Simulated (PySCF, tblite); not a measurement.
# SiBH3 (triplet): changes of charge, part 3 of 4

tblite 0.8.0 and PySCF 2.14.0. Atoms count from 0. Earlier steps stand in the parts before.

### Step 24. Single point (SiBH₃+ (quartet)): wavefunction

Geometry: PBE0-D3(BJ)/ma-def2-SVP, that of another charge or spin state.

The job: settings as JSON, then the geometry in Å.

```
{"job": {"kind": "sp", "xc": "CCSD(T)", "basis": "ma-def2-TZVP", "grid": 2}, "charge": 1, "multiplicity": 4}
B     -0.750802    -0.042886    -0.004250
Si     1.110134    -0.601089    -0.028046
H     -1.641817    -0.854288    -0.020421
H     -0.977784     1.145393     0.027448
H      2.265566     0.362367    -0.009462
```

Method: wavefunction single point, frozen core, gas phase.

Standard output:

```text
final grid: 39256 points
cycle   1  E = -314.7925005298  dE =  2.766e-01  |g| = 2.782e-01  |ddm| = 1.098e+00
cycle   2  E = -314.8863372317  dE = -9.384e-02  |g| = 9.255e-02  |ddm| = 4.641e-01
cycle   3  E = -314.8976909022  dE = -1.135e-02  |g| = 4.201e-02  |ddm| = 1.556e-01
cycle   4  E = -314.9016401319  dE = -3.949e-03  |g| = 1.968e-02  |ddm| = 8.371e-02
cycle   5  E = -314.9030373741  dE = -1.397e-03  |g| = 1.083e-02  |ddm| = 4.978e-02
cycle   6  E = -314.9036066476  dE = -5.693e-04  |g| = 6.203e-03  |ddm| = 3.535e-02
cycle   7  E = -314.9038435762  dE = -2.369e-04  |g| = 3.379e-03  |ddm| = 2.508e-02
cycle   8  E = -314.9039206348  dE = -7.706e-05  |g| = 1.908e-03  |ddm| = 1.414e-02
cycle   9  E = -314.9039467996  dE = -2.616e-05  |g| = 1.069e-03  |ddm| = 7.704e-03
cycle  10  E = -314.9039556713  dE = -8.872e-06  |g| = 5.696e-04  |ddm| = 4.679e-03
cycle  11  E = -314.9039578648  dE = -2.194e-06  |g| = 2.304e-04  |ddm| = 2.416e-03
cycle  12  E = -314.9039581703  dE = -3.055e-07  |g| = 9.239e-05  |ddm| = 1.035e-03
cycle  13  E = -314.9039582015  dE = -3.121e-08  |g| = 5.527e-05  |ddm| = 2.919e-04
cycle  14  E = -314.9039582156  dE = -1.403e-08  |g| = 2.928e-05  |ddm| = 1.808e-04
cycle  15  E = -314.9039582205  dE = -4.901e-09  |g| = 1.101e-05  |ddm| = 1.453e-04
converged SCF energy = -314.9039582205
E(HF, exact integrals) = -314.9039741159
E(MP2) = -315.0521362977
E(CCSD) = -315.0903435942
E(CCSD(T)) = -315.0975253507
T1 diagnostic = 0.0498
```

Wall time 45 s (1 thread of Arm Neoverse V1, shared host); peak memory 2.9 GiB.

### Step 25. Single point (SiBH3− (doublet)): wavefunction

Geometry: PBE0-D3(BJ)/ma-def2-SVP, that of another charge or spin state.

The job: settings as JSON, then the geometry in Å.

```
{"job": {"kind": "sp", "xc": "CCSD(T)", "basis": "ma-def2-TZVP", "grid": 2}, "charge": -1, "multiplicity": 2}
B     -0.750802    -0.042886    -0.004250
Si     1.110134    -0.601089    -0.028046
H     -1.641817    -0.854288    -0.020421
H     -0.977784     1.145393     0.027448
H      2.265566     0.362367    -0.009462
```

With the program's defaults for keys left out, this is: wavefunction single point, frozen core, gas phase.

Standard output:

```text
final grid: 39256 points
cycle   1  E = -315.2486443487  dE = -1.795e-01  |g| = 1.716e-01  |ddm| = 1.094e+00
cycle   2  E = -315.2834184555  dE = -3.477e-02  |g| = 7.328e-02  |ddm| = 3.194e-01
cycle   3  E = -315.2898594297  dE = -6.441e-03  |g| = 3.332e-02  |ddm| = 1.174e-01
cycle   4  E = -315.2921568197  dE = -2.297e-03  |g| = 1.297e-02  |ddm| = 7.629e-02
cycle   5  E = -315.2928549555  dE = -6.981e-04  |g| = 9.755e-03  |ddm| = 3.475e-02
cycle   6  E = -315.2934116471  dE = -5.567e-04  |g| = 8.774e-03  |ddm| = 2.972e-02
cycle   7  E = -315.2939686156  dE = -5.570e-04  |g| = 8.351e-03  |ddm| = 3.086e-02
cycle   8  E = -315.2948790250  dE = -9.104e-04  |g| = 7.750e-03  |ddm| = 5.231e-02
cycle   9  E = -315.2964819784  dE = -1.603e-03  |g| = 5.012e-03  |ddm| = 1.158e-01
cycle  10  E = -315.2968448706  dE = -3.629e-04  |g| = 2.309e-03  |ddm| = 5.002e-02
cycle  11  E = -315.2968761708  dE = -3.130e-05  |g| = 2.385e-03  |ddm| = 5.196e-02
cycle  12  E = -315.2969128864  dE = -3.672e-05  |g| = 6.396e-04  |ddm| = 2.951e-02
cycle  13  E = -315.2969159726  dE = -3.086e-06  |g| = 3.565e-04  |ddm| = 1.161e-02
cycle  14  E = -315.2969173777  dE = -1.405e-06  |g| = 9.019e-05  |ddm| = 5.176e-03
cycle  15  E = -315.2969174429  dE = -6.525e-08  |g| = 3.180e-05  |ddm| = 1.010e-03
cycle  16  E = -315.2969174413  dE =  1.640e-09  |g| = 2.889e-05  |ddm| = 2.650e-04
converged SCF energy = -315.2969174413
E(HF, exact integrals) = -315.2969191605
E(MP2) = -315.5094572511
E(CCSD) = -315.5501553082
E(CCSD(T)) = -315.5631057271
T1 diagnostic = 0.0811
```

It took 63 s on 1 thread of Arm Neoverse V1, shared host; peak memory 2.9 GiB.

### Step 26. Single point (SiBH₃− (quartet)): wavefunction

Geometry: PBE0-D3(BJ)/ma-def2-SVP, that of another charge or spin state.

The job: settings as JSON, then the geometry in Å.

```
{"job": {"kind": "sp", "xc": "CCSD(T)", "basis": "ma-def2-TZVP", "grid": 2}, "charge": -1, "multiplicity": 4}
B     -0.750802    -0.042886    -0.004250
Si     1.110134    -0.601089    -0.028046
H     -1.641817    -0.854288    -0.020421
H     -0.977784     1.145393     0.027448
H      2.265566     0.362367    -0.009462
```

With the program's defaults for keys left out, this is: wavefunction single point, frozen core, gas phase.

Standard output:

```text
final grid: 39256 points
cycle   1  E = -315.2148130769  dE = -1.457e-01  |g| = 1.656e-01  |ddm| = 2.155e+00
cycle   2  E = -315.2466764490  dE = -3.186e-02  |g| = 5.998e-02  |ddm| = 3.676e-01
cycle   3  E = -315.2529448009  dE = -6.268e-03  |g| = 2.677e-02  |ddm| = 2.881e-01
cycle   4  E = -315.2542751881  dE = -1.330e-03  |g| = 1.091e-02  |ddm| = 1.456e-01
cycle   5  E = -315.2547209714  dE = -4.458e-04  |g| = 4.994e-03  |ddm| = 1.498e-01
cycle   6  E = -315.2548193113  dE = -9.834e-05  |g| = 2.265e-03  |ddm| = 7.920e-02
cycle   7  E = -315.2548442497  dE = -2.494e-05  |g| = 9.475e-04  |ddm| = 4.919e-02
cycle   8  E = -315.2548480527  dE = -3.803e-06  |g| = 2.989e-04  |ddm| = 2.017e-02
cycle   9  E = -315.2548484577  dE = -4.050e-07  |g| = 1.002e-04  |ddm| = 6.862e-03
cycle  10  E = -315.2548484996  dE = -4.195e-08  |g| = 4.076e-05  |ddm| = 1.826e-03
cycle  11  E = -315.2548485093  dE = -9.723e-09  |g| = 2.081e-05  |ddm| = 7.186e-04
converged SCF energy = -315.2548485093
E(HF, exact integrals) = -315.2548579143
E(MP2) = -315.4510532082
E(CCSD) = -315.4868674100
E(CCSD(T)) = -315.4959758203
T1 diagnostic = 0.0255
```

Run time: 56 s. Hardware: 1 thread of Arm Neoverse V1, shared host; peak memory 2.9 GiB.

### Step 27. Changes of charge: CCSD(T)/ma-def2-TZVP

This step combines the energies above: geometries from PBE0-D3(BJ)/ma-def2-SVP, zero-point and thermal terms from PBE0-D3(BJ)/ma-def2-SVP.

The job: settings as JSON, then the geometry in Å.

```
{"job": {"kind": "rx", "dirs": [1, -1], "geom": {"xc": "PBE0", "basis": "ma-def2-SVP", "d3": "d3bj", "grid": 1}, "hess": 1, "level": {"xc": "CCSD(T)", "basis": "ma-def2-TZVP"}}, "charge": 0, "multiplicity": 3}
B     -0.750802    -0.042886    -0.004250
Si     1.110134    -0.601089    -0.028046
H     -1.641817    -0.854288    -0.020421
H     -0.977784     1.145393     0.027448
H      2.265566     0.362367    -0.009462
```

Output (the driver's rows laid out field by field):

```text
ionisation and electron attachment, CCSD(T)/ma-def2-TZVP // PBE0-D3(BJ)/ma-def2-SVP

row 1
  change                  oxidation
  charge                  1
  multiplicity            2
  vertical_ev             9.0888
  vertical_s2             0.855
  formula                 BH3Si
  smiles                  B[SiH+]
  kept                    yes
  pieces                  1
  point_group             Cs
  adiabatic_electronic_ev 8.0993
  adiabatic_ev            8.0716
  free_energy_ev          8.074
  s2                      0.775
  bonds_moved             0 1 1.943 1.985; 1 4 1.505 1.497; 0 3 1.21 1.204
  spin_on                 1 Si 0.87; 0 B 0.106
  charge_moved            1 Si 0.629; 0 B 0.132; 4 H 0.096
  vertical_back_ev        7.5037
  relaxation_parent_ev    0.5957
  relaxation_ion_ev       0.9895
  reorganisation_ev       1.5852

row 2
  change                  oxidation
  charge                  1
  multiplicity            4
  vertical_ev             11.1511
  vertical_s2             3.764

row 3
  change                  reduction
  charge                  -1
  multiplicity            2
  vertical_ev             1.518
  vertical_s2             1.09
  left_out                yes

row 4
  change                  reduction
  charge                  -1
  multiplicity            4
  vertical_ev             -0.3087
  vertical_s2             3.768
```

It took 5.8 min on 1 thread of Arm Neoverse V1, shared host; peak memory 2.9 GiB.

Energy taken up on oxidation, or given off on reduction (eV; adiabatic with zero-point energy):

| change | product | vertical | adiabatic | free energy | reorganisation | ⟨S²⟩ |
| --- | --- | --- | --- | --- | --- | --- |
| oxidation (multiplicity 2) | B[SiH+] | 9.09 | 8.07 | 8.07 | 1.59 | 0.78 |
| oxidation (multiplicity 4) | – | 11.15 | – | – | – | – |
| reduction (multiplicity 2) | – | 1.52 | – | – | – | – |
| reduction (multiplicity 4) | – | -0.31 | – | – | – | – |

On oxidation to multiplicity 2 charge changes most on Si1 (+0.63 e), B0 (+0.13 e), H4 (+0.10 e); the spin sits on Si1 (0.87), B0 (0.11); the bond B0–Si1 goes from 1.943 to 1.985 Å.

### Step 28. Single point (SiBH₃ (triplet)): wavefunction

Geometry: PBE0-D3(BJ)/ma-def2-SVP.

The job: settings as JSON, then the geometry in Å.

```
{"job": {"kind": "sp", "xc": "MP2", "basis": "ma-def2-TZVP", "grid": 2}, "charge": 0, "multiplicity": 3}
B     -0.750802    -0.042886    -0.004250
Si     1.110134    -0.601089    -0.028046
H     -1.641817    -0.854288    -0.020421
H     -0.977784     1.145393     0.027448
H      2.265566     0.362367    -0.009462
```

Method: wavefunction single point, frozen core, gas phase.

Standard output:

```text
final grid: 39256 points
cycle   1  E = -315.2338898312  dE = -1.648e-01  |g| = 1.783e-01  |ddm| = 1.084e+00
cycle   2  E = -315.2736708617  dE = -3.978e-02  |g| = 6.548e-02  |ddm| = 2.995e-01
cycle   3  E = -315.2805432980  dE = -6.872e-03  |g| = 2.815e-02  |ddm| = 1.302e-01
cycle   4  E = -315.2826376993  dE = -2.094e-03  |g| = 1.457e-02  |ddm| = 6.499e-02
cycle   5  E = -315.2835782525  dE = -9.406e-04  |g| = 9.069e-03  |ddm| = 4.507e-02
cycle   6  E = -315.2840891084  dE = -5.109e-04  |g| = 4.238e-03  |ddm| = 4.459e-02
cycle   7  E = -315.2842007917  dE = -1.117e-04  |g| = 1.383e-03  |ddm| = 2.391e-02
cycle   8  E = -315.2842101205  dE = -9.329e-06  |g| = 4.860e-04  |ddm| = 7.396e-03
cycle   9  E = -315.2842108332  dE = -7.127e-07  |g| = 2.100e-04  |ddm| = 1.792e-03
cycle  10  E = -315.2842109636  dE = -1.304e-07  |g| = 7.636e-05  |ddm| = 8.292e-04
cycle  11  E = -315.2842109799  dE = -1.633e-08  |g| = 2.228e-05  |ddm| = 2.898e-04
cycle  12  E = -315.2842109812  dE = -1.266e-09  |g| = 6.265e-06  |ddm| = 7.720e-05
converged SCF energy = -315.2842109812
E(HF, exact integrals) = -315.2842137120
E(MP2) = -315.4622095709
```

It took 2.1 s on 1 thread of Arm Neoverse V1, shared host.

### Step 29. Single point (SiBH₃+ (doublet)): wavefunction

Geometry: PBE0-D3(BJ)/ma-def2-SVP, that of another charge or spin state.

The job: settings as JSON, then the geometry in Å.

```
{"job": {"kind": "sp", "xc": "MP2", "basis": "ma-def2-TZVP", "grid": 2}, "charge": 1, "multiplicity": 2}
B     -0.750802    -0.042886    -0.004250
Si     1.110134    -0.601089    -0.028046
H     -1.641817    -0.854288    -0.020421
H     -0.977784     1.145393     0.027448
H      2.265566     0.362367    -0.009462
```

Method: wavefunction single point, frozen core, gas phase.

Standard output:

```text
final grid: 39256 points
cycle   1  E = -314.8730601452  dE =  1.960e-01  |g| = 2.591e-01  |ddm| = 1.037e+00
cycle   2  E = -314.9476906640  dE = -7.463e-02  |g| = 7.973e-02  |ddm| = 3.985e-01
cycle   3  E = -314.9546678172  dE = -6.977e-03  |g| = 3.140e-02  |ddm| = 1.298e-01
cycle   4  E = -314.9571465321  dE = -2.479e-03  |g| = 1.700e-02  |ddm| = 6.506e-02
cycle   5  E = -314.9583585155  dE = -1.212e-03  |g| = 1.112e-02  |ddm| = 4.891e-02
cycle   6  E = -314.9591198278  dE = -7.613e-04  |g| = 7.134e-03  |ddm| = 4.771e-02
cycle   7  E = -314.9594874393  dE = -3.676e-04  |g| = 5.043e-03  |ddm| = 3.598e-02
cycle   8  E = -314.9597008039  dE = -2.134e-04  |g| = 4.003e-03  |ddm| = 2.637e-02
cycle   9  E = -314.9598654847  dE = -1.647e-04  |g| = 3.232e-03  |ddm| = 2.436e-02
cycle  10  E = -314.9600207240  dE = -1.552e-04  |g| = 2.425e-03  |ddm| = 2.933e-02
cycle  11  E = -314.9601164181  dE = -9.569e-05  |g| = 1.656e-03  |ddm| = 2.675e-02
cycle  12  E = -314.9601575847  dE = -4.117e-05  |g| = 1.436e-03  |ddm| = 1.499e-02
cycle  13  E = -314.9601647458  dE = -7.161e-06  |g| = 1.487e-03  |ddm| = 2.193e-03
cycle  14  E = -314.9601420291  dE =  2.272e-05  |g| = 1.151e-03  |ddm| = 9.178e-03
cycle  15  E = -314.9601237069  dE =  1.832e-05  |g| = 6.003e-04  |ddm| = 1.392e-02
cycle  16  E = -314.9601218754  dE =  1.832e-06  |g| = 2.189e-04  |ddm| = 7.259e-03
cycle  17  E = -314.9601219085  dE = -3.316e-08  |g| = 9.405e-05  |ddm| = 1.618e-03
cycle  18  E = -314.9601219426  dE = -3.409e-08  |g| = 4.479e-05  |ddm| = 4.196e-04
cycle  19  E = -314.9601219505  dE = -7.903e-09  |g| = 1.843e-05  |ddm| = 1.477e-04
converged SCF energy = -314.9601219505
E(HF, exact integrals) = -314.9601247110
E(MP2) = -315.1238960684
```

It took 2.2 s on 1 thread of Arm Neoverse V1, shared host.

### Step 30. Single point (SiBH₃ (triplet)): wavefunction

Geometry: PBE0-D3(BJ)/ma-def2-SVP, that of another charge or spin state.

The job: settings as JSON, then the geometry in Å.

```
{"job": {"kind": "sp", "xc": "MP2", "basis": "ma-def2-TZVP", "grid": 2}, "charge": 0, "multiplicity": 3}
B     -0.792457     0.036844    -0.074612
Si     1.092529    -0.041292     0.543797
H     -1.364792    -1.015289    -0.198521
H     -1.263642     1.136722    -0.212450
H      2.350638    -0.100685    -0.264446
```

Method: wavefunction single point, frozen core, gas phase.

Standard output:

```text
final grid: 39256 points
cycle   1  E = -315.2065593116  dE = -1.639e-01  |g| = 1.850e-01  |ddm| = 1.093e+00
cycle   2  E = -315.2526034550  dE = -4.604e-02  |g| = 7.285e-02  |ddm| = 2.990e-01
cycle   3  E = -315.2617885768  dE = -9.185e-03  |g| = 3.504e-02  |ddm| = 1.323e-01
cycle   4  E = -315.2652555058  dE = -3.467e-03  |g| = 1.682e-02  |ddm| = 8.747e-02
cycle   5  E = -315.2663914189  dE = -1.136e-03  |g| = 6.681e-03  |ddm| = 5.669e-02
cycle   6  E = -315.2665752830  dE = -1.839e-04  |g| = 3.098e-03  |ddm| = 2.450e-02
cycle   7  E = -315.2666094673  dE = -3.418e-05  |g| = 1.725e-03  |ddm| = 8.738e-03
cycle   8  E = -315.2666233300  dE = -1.386e-05  |g| = 5.868e-04  |ddm| = 7.192e-03
cycle   9  E = -315.2666250502  dE = -1.720e-06  |g| = 2.499e-04  |ddm| = 2.345e-03
cycle  10  E = -315.2666253520  dE = -3.019e-07  |g| = 1.379e-04  |ddm| = 7.243e-04
cycle  11  E = -315.2666254581  dE = -1.060e-07  |g| = 6.588e-05  |ddm| = 4.394e-04
cycle  12  E = -315.2666254827  dE = -2.461e-08  |g| = 2.392e-05  |ddm| = 2.731e-04
cycle  13  E = -315.2666254853  dE = -2.637e-09  |g| = 1.003e-05  |ddm| = 1.025e-04
converged SCF energy = -315.2666254853
E(HF, exact integrals) = -315.2666291174
E(MP2) = -315.4393938397
```

It took 2 s on 1 thread of Arm Neoverse V1, shared host.

### Step 31. Single point (SiBH₃+ (doublet), B[SiH+]): wavefunction

Geometry: PBE0-D3(BJ)/ma-def2-SVP.

The job: settings as JSON, then the geometry in Å.

```
{"job": {"kind": "sp", "xc": "MP2", "basis": "ma-def2-TZVP", "grid": 2}, "charge": 1, "multiplicity": 2}
B     -0.792457     0.036844    -0.074612
Si     1.092529    -0.041292     0.543797
H     -1.364792    -1.015289    -0.198521
H     -1.263642     1.136722    -0.212450
H      2.350638    -0.100685    -0.264446
```

Method: wavefunction single point, frozen core, gas phase.

Standard output:

```text
final grid: 39256 points
cycle   1  E = -314.9216892044  dE =  1.209e-01  |g| = 2.520e-01  |ddm| = 1.020e+00
cycle   2  E = -314.9962787266  dE = -7.459e-02  |g| = 7.935e-02  |ddm| = 3.999e-01
cycle   3  E = -315.0044689478  dE = -8.190e-03  |g| = 3.315e-02  |ddm| = 1.322e-01
cycle   4  E = -315.0071946169  dE = -2.726e-03  |g| = 1.551e-02  |ddm| = 7.057e-02
cycle   5  E = -315.0080985708  dE = -9.040e-04  |g| = 7.394e-03  |ddm| = 4.272e-02
cycle   6  E = -315.0083477090  dE = -2.491e-04  |g| = 3.239e-03  |ddm| = 2.571e-02
cycle   7  E = -315.0083953143  dE = -4.761e-05  |g| = 1.444e-03  |ddm| = 1.156e-02
cycle   8  E = -315.0084047735  dE = -9.459e-06  |g| = 4.505e-04  |ddm| = 5.733e-03
cycle   9  E = -315.0084056462  dE = -8.727e-07  |g| = 1.722e-04  |ddm| = 1.598e-03
cycle  10  E = -315.0084057680  dE = -1.218e-07  |g| = 8.016e-05  |ddm| = 4.445e-04
cycle  11  E = -315.0084057953  dE = -2.734e-08  |g| = 3.452e-05  |ddm| = 2.223e-04
cycle  12  E = -315.0084057999  dE = -4.634e-09  |g| = 1.385e-05  |ddm| = 1.002e-04
converged SCF energy = -315.0084057999
E(HF, exact integrals) = -315.0084051541
E(MP2) = -315.1661702197
```

It took 2 s on 1 thread of Arm Neoverse V1, shared host.

### Step 32. Single point (SiBH3+ (quartet)): wavefunction

Geometry: PBE0-D3(BJ)/ma-def2-SVP, that of another charge or spin state.

The job: settings as JSON, then the geometry in Å.

```
{"job": {"kind": "sp", "xc": "MP2", "basis": "ma-def2-TZVP", "grid": 2}, "charge": 1, "multiplicity": 4}
B     -0.750802    -0.042886    -0.004250
Si     1.110134    -0.601089    -0.028046
H     -1.641817    -0.854288    -0.020421
H     -0.977784     1.145393     0.027448
H      2.265566     0.362367    -0.009462
```

Level: wavefunction single point, frozen core, gas phase.

Standard output:

```text
final grid: 39256 points
cycle   1  E = -314.7925005298  dE =  2.766e-01  |g| = 2.782e-01  |ddm| = 1.098e+00
cycle   2  E = -314.8863372317  dE = -9.384e-02  |g| = 9.255e-02  |ddm| = 4.641e-01
cycle   3  E = -314.8976909022  dE = -1.135e-02  |g| = 4.201e-02  |ddm| = 1.556e-01
cycle   4  E = -314.9016401319  dE = -3.949e-03  |g| = 1.968e-02  |ddm| = 8.371e-02
cycle   5  E = -314.9030373741  dE = -1.397e-03  |g| = 1.083e-02  |ddm| = 4.978e-02
cycle   6  E = -314.9036066476  dE = -5.693e-04  |g| = 6.203e-03  |ddm| = 3.535e-02
cycle   7  E = -314.9038435762  dE = -2.369e-04  |g| = 3.379e-03  |ddm| = 2.508e-02
cycle   8  E = -314.9039206348  dE = -7.706e-05  |g| = 1.908e-03  |ddm| = 1.414e-02
cycle   9  E = -314.9039467996  dE = -2.616e-05  |g| = 1.069e-03  |ddm| = 7.704e-03
cycle  10  E = -314.9039556713  dE = -8.872e-06  |g| = 5.696e-04  |ddm| = 4.679e-03
cycle  11  E = -314.9039578648  dE = -2.194e-06  |g| = 2.304e-04  |ddm| = 2.416e-03
cycle  12  E = -314.9039581703  dE = -3.055e-07  |g| = 9.239e-05  |ddm| = 1.035e-03
cycle  13  E = -314.9039582015  dE = -3.121e-08  |g| = 5.527e-05  |ddm| = 2.919e-04
cycle  14  E = -314.9039582156  dE = -1.403e-08  |g| = 2.928e-05  |ddm| = 1.808e-04
cycle  15  E = -314.9039582205  dE = -4.901e-09  |g| = 1.101e-05  |ddm| = 1.453e-04
converged SCF energy = -314.9039582205
E(HF, exact integrals) = -314.9039741159
E(MP2) = -315.0521362995
```

Wall time 2.1 s (1 thread of Arm Neoverse V1, shared host).

### Step 33. Single point (SiBH₃− (doublet)): wavefunction

Geometry: PBE0-D3(BJ)/ma-def2-SVP, that of another charge or spin state.

The job: settings as JSON, then the geometry in Å.

```
{"job": {"kind": "sp", "xc": "MP2", "basis": "ma-def2-TZVP", "grid": 2}, "charge": -1, "multiplicity": 2}
B     -0.750802    -0.042886    -0.004250
Si     1.110134    -0.601089    -0.028046
H     -1.641817    -0.854288    -0.020421
H     -0.977784     1.145393     0.027448
H      2.265566     0.362367    -0.009462
```

Level: wavefunction single point, frozen core, gas phase.

Standard output:

```text
final grid: 39256 points
cycle   1  E = -315.2486443487  dE = -1.795e-01  |g| = 1.716e-01  |ddm| = 1.094e+00
cycle   2  E = -315.2834184555  dE = -3.477e-02  |g| = 7.328e-02  |ddm| = 3.194e-01
cycle   3  E = -315.2898594297  dE = -6.441e-03  |g| = 3.332e-02  |ddm| = 1.174e-01
cycle   4  E = -315.2921568197  dE = -2.297e-03  |g| = 1.297e-02  |ddm| = 7.629e-02
cycle   5  E = -315.2928549555  dE = -6.981e-04  |g| = 9.755e-03  |ddm| = 3.475e-02
cycle   6  E = -315.2934116471  dE = -5.567e-04  |g| = 8.774e-03  |ddm| = 2.972e-02
cycle   7  E = -315.2939686156  dE = -5.570e-04  |g| = 8.351e-03  |ddm| = 3.086e-02
cycle   8  E = -315.2948790250  dE = -9.104e-04  |g| = 7.750e-03  |ddm| = 5.231e-02
cycle   9  E = -315.2964819784  dE = -1.603e-03  |g| = 5.012e-03  |ddm| = 1.158e-01
cycle  10  E = -315.2968448706  dE = -3.629e-04  |g| = 2.309e-03  |ddm| = 5.002e-02
cycle  11  E = -315.2968761708  dE = -3.130e-05  |g| = 2.385e-03  |ddm| = 5.196e-02
cycle  12  E = -315.2969128864  dE = -3.672e-05  |g| = 6.396e-04  |ddm| = 2.951e-02
cycle  13  E = -315.2969159726  dE = -3.086e-06  |g| = 3.565e-04  |ddm| = 1.161e-02
cycle  14  E = -315.2969173777  dE = -1.405e-06  |g| = 9.019e-05  |ddm| = 5.176e-03
cycle  15  E = -315.2969174429  dE = -6.525e-08  |g| = 3.180e-05  |ddm| = 1.010e-03
cycle  16  E = -315.2969174413  dE =  1.640e-09  |g| = 2.889e-05  |ddm| = 2.650e-04
converged SCF energy = -315.2969174413
E(HF, exact integrals) = -315.2969191605
E(MP2) = -315.5094572162
```

Wall time 2.3 s (1 thread of Arm Neoverse V1, shared host).

### Step 34. Single point (SiBH3− (quartet)): wavefunction

Geometry: PBE0-D3(BJ)/ma-def2-SVP, that of another charge or spin state.

The job: settings as JSON, then the geometry in Å.

```
{"job": {"kind": "sp", "xc": "MP2", "basis": "ma-def2-TZVP", "grid": 2}, "charge": -1, "multiplicity": 4}
B     -0.750802    -0.042886    -0.004250
Si     1.110134    -0.601089    -0.028046
H     -1.641817    -0.854288    -0.020421
H     -0.977784     1.145393     0.027448
H      2.265566     0.362367    -0.009462
```

Level: wavefunction single point, frozen core, gas phase.

Standard output:

```text
final grid: 39256 points
cycle   1  E = -315.2148130769  dE = -1.457e-01  |g| = 1.656e-01  |ddm| = 2.155e+00
cycle   2  E = -315.2466764490  dE = -3.186e-02  |g| = 5.998e-02  |ddm| = 3.676e-01
cycle   3  E = -315.2529448009  dE = -6.268e-03  |g| = 2.677e-02  |ddm| = 2.881e-01
cycle   4  E = -315.2542751881  dE = -1.330e-03  |g| = 1.091e-02  |ddm| = 1.456e-01
cycle   5  E = -315.2547209714  dE = -4.458e-04  |g| = 4.994e-03  |ddm| = 1.498e-01
cycle   6  E = -315.2548193113  dE = -9.834e-05  |g| = 2.265e-03  |ddm| = 7.920e-02
cycle   7  E = -315.2548442497  dE = -2.494e-05  |g| = 9.475e-04  |ddm| = 4.919e-02
cycle   8  E = -315.2548480527  dE = -3.803e-06  |g| = 2.989e-04  |ddm| = 2.017e-02
cycle   9  E = -315.2548484577  dE = -4.050e-07  |g| = 1.002e-04  |ddm| = 6.862e-03
cycle  10  E = -315.2548484996  dE = -4.195e-08  |g| = 4.076e-05  |ddm| = 1.826e-03
cycle  11  E = -315.2548485093  dE = -9.723e-09  |g| = 2.081e-05  |ddm| = 7.186e-04
converged SCF energy = -315.2548485093
E(HF, exact integrals) = -315.2548579143
E(MP2) = -315.4510532007
```

It took 2.5 s on 1 thread of Arm Neoverse V1, shared host.

(Continued in part 4 of 4.)
